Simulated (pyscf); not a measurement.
Structures and frequencies: ωB97X-D3(BJ)/def2-SVP in PySCF. Correlated levels are frozen-core, on RHF or UHF. ΔMP2 is the change of the MP2 total energy from the triple- to the quadruple-zeta basis.

Q: How much does it cost (ΔH, 298 K, CCSD(T)/def2-TZVPP + ΔMP2(QZVPP)) to split HC≡C–CH₂–CH=CH₂ at its C–C bond into •HC=C=CH₂ + •HC=CH₂?

A: C–C to •HC=C=CH₂ + •HC=CH₂: 89.4 kcal/mol. •HC=C=CH₂ is the propargyl radical, drawn in its allenyl form: the bond is cut at the CH₂ end, and the spin is shared between that carbon and the CH end. In •HC=CH₂ the spin is drawn at the cut bond. HC≡C–CH₂–CH=CH₂ lies 7.3 kcal/mol over its isomer cyclic C₅H₆ (SMILES C=C1C=CC1), and others may lie lower still (electronic energy, ωB97M-D3(BJ)). The CCSD(T) − MP2 part came from the unnamed code, without density fitting, on the same reference. A UHF reference is spin-contaminated (<S²> up to 0.98), which harms MP2 most.
